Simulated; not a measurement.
We consider litharge PbO, described by HSE06-D3(BJ) (plane waves, PAW).

Rigid layers of the crystal as relaxed at this level are moved apart or together:

| run | k mesh | layer repeat (Å) | energy against free layers (meV/Å²) | gap on the mesh (eV) |
|---|---|---|---|---|
| 1 | 6×6×8 | 4.82 | -37.41 | 1.682 |
| 2 | 6×6×8 | 5.02 | -37.24 | 1.889 |
| 3 | 6×6×6 | 5.42 | -33.68 | 2.350 |
| 4 | 6×6×6 | 6.02 | -25.64 | 2.763 |
| 5 | 6×6×4 | 8.02 | -7.11 | 3.075 |

The lowest energy of these points lies at a layer repeat of 4.82 Å, the short end of the scan. This isn't the equilibrium repeat: the stress along the stacking axis changes from compression to tension between 4.82 and 5.02 Å, so the minimum lies between these two points.

Spin–orbit coupling is not included.
